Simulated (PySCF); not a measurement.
# AlC: a base run and its variants

Base input, run as `OMP_NUM_THREADS=1 python input.py` with PySCF 2.14:

```python
from pyscf import gto, scf, mp

mol = gto.M(
    atom='Al 0 0 0; C 0 0 1.905',
    basis='jorge-dzp-dkh',
    charge=0,
    spin=3,
    verbose=4,
)
mf = scf.UHF(mol)
mf = mf.sfx2c1e()
mf.kernel()
mp.MP2(mf, frozen=6).kernel()
mf.dip_moment()
print('orbital energies (hartree):', [e[max(0, n-3):n+3].round(4) for e, n in zip(mf.mo_energy, mol.nelec)])
```

Base result: E(SCF) = -280.100429 Eh, 13 cycles, E(MP2) − E(SCF) = -0.10493 Eh, ⟨S²⟩ = 3.757, μz(SCF) = -0.62 D. The bond length is a typed value, not an optimised one. No search for the lowest solution was made.

Run time: 1.5 s on 1 thread of Arm Neoverse N1 (shared host), peak memory 0.13 GiB.

Each row names what differs from the base; energies in brackets are changes from the base.

| change | result | wall time (s) |
| --- | --- | --- |
| Cartesian functions: off → on | E(SCF) = -280.100792 Eh (-0.0099 eV), 13 cycles, E(MP2) − E(SCF) = -0.10616 Eh, ⟨S²⟩ = 3.757, μz(SCF) = -0.63 D | 1.5 |
| level shift (hartree): none → 5 [unsound on purpose] | not converged: SCF after 50 cycles | 1.9 |
| geometry: bond 1.905 → bond 2.134 | E(SCF) = -280.098611 Eh (+0.0495 eV), 13 cycles, E(MP2) − E(SCF) = -0.10541 Eh, ⟨S²⟩ = 3.758, μz(SCF) = -2.04 D | 1.4 |
| basis set: jorge-dzp-dkh → 6-31g; spin-free X2C: on → off | E(SCF) = -279.612969 Eh, 12 cycles, E(MP2) − E(SCF) = -0.05566 Eh, ⟨S²⟩ = 3.755, μz(SCF) = -0.48 D | 1.1 |
| geometry: bond 1.905 → bond 3.81 | E(SCF) = -280.015429 Eh (+2.3130 eV), E(MP2) − E(SCF) = -0.08665 Eh, ⟨S²⟩ = 3.772, μz(SCF) = -1.35 D | 1.5 |
| spin-free X2C: on → off [unsound on purpose] | E(SCF) = -279.594949 Eh, 13 cycles, E(MP2) − E(SCF) = -0.10484 Eh, ⟨S²⟩ = 3.757, μz(SCF) = -0.59 D | 1.4 |
| frozen orbitals: 6 → 19 [unsound on purpose] | stops with ValueError (negative dimensions are not allowed) after the SCF | 1.4 |
| charge: 0 → -1; spin (2S): 3 → 4 [another spin of the ion may lie lower] [no diffuse functions for the anion] [a high spin state] | E(SCF) = -280.063382 Eh (+1.0081 eV), 14 cycles, E(MP2) − E(SCF) = -0.11034 Eh, ⟨S²⟩ = 6.023 | 1.5 |
| step after the SCF: mp2 → optimize | E(SCF) = -280.100429 Eh (+0.0000 eV), 13 cycles, ⟨S²⟩ = 3.757, all at the start geometry; optimised bond 1.991 Å with E = -280.102333 Eh after 5 steps | 4.4 |
| DIIS space: default → off | E(SCF) = -280.100429 Eh (+0.0000 eV), 34 cycles, E(MP2) − E(SCF) = -0.10494 Eh, ⟨S²⟩ = 3.757, μz(SCF) = -0.62 D | 1.6 |
| functional: none (Hartree–Fock) → hf,lyp; SCF type: UHF → UKS; step after the SCF: mp2 → analyze | E(SCF) = -280.766720 Eh, 12 cycles, ⟨S²⟩ = 3.758, μz(SCF) = -1.25 D | 3.3 |
| functional: none (Hartree–Fock) → pbesol; SCF type: UHF → UKS; step after the SCF: mp2 → analyze | E(SCF) = -279.949076 Eh, 10 cycles, ⟨S²⟩ = 3.753, μz(SCF) = -1.61 D | 3.1 |
| spin (2S): 3 → 7 [a high spin state] | E(SCF) = -279.733408 Eh (+9.9871 eV), 9 cycles, E(MP2) − E(SCF) = -0.02970 Eh, ⟨S²⟩ = 15.750, μz(SCF) = 3.37 D | 1.4 |
| step after the SCF: mp2 → frequency [not at a minimum] | E(SCF) = -280.100429 Eh (+0.0000 eV), 13 cycles, ⟨S²⟩ = 3.757, μz(SCF) = -0.62 D, wavenumbers 761 cm⁻¹ | 5.6 |
| charge: 0 → 2 [another spin of the ion may lie lower] | E(SCF) = -279.203290 Eh (+24.4124 eV), 14 cycles, E(MP2) − E(SCF) = -0.06204 Eh, ⟨S²⟩ = 3.819 | 1.5 |
| electric field along z (a.u.): none → 0.05 [may be another electronic state] | E(SCF) = -280.156276 Eh (-1.5197 eV), 15 cycles, E(MP2) − E(SCF) = -0.10210 Eh, ⟨S²⟩ = 3.752, μz(SCF) = 6.28 D | 1.5 |
| geometry: bond 1.905 → bond 1.524 | E(SCF) = -279.997027 Eh (+2.8137 eV), 13 cycles, E(MP2) − E(SCF) = -0.10464 Eh, ⟨S²⟩ = 3.759, μz(SCF) = 1.28 D | 1.5 |
| functional: none (Hartree–Fock) → r2scan; SCF type: UHF → UKS; step after the SCF: mp2 → analyze | E(SCF) = -280.739289 Eh, 10 cycles, ⟨S²⟩ = 3.755, μz(SCF) = -1.37 D | 4.8 |

**Question.** Order these changes by how far they move the SCF energy from the base, largest first: (1) electric field along z (a.u.): none → 0.05; (2) geometry: bond 1.905 → bond 1.524; (3) geometry: bond 1.905 → bond 2.134; (4) geometry: bond 1.905 → bond 3.81.

**Answer.** (2) +2.8137 eV, (4) +2.3130 eV, (1) -1.5197 eV, (3) +0.0495 eV.
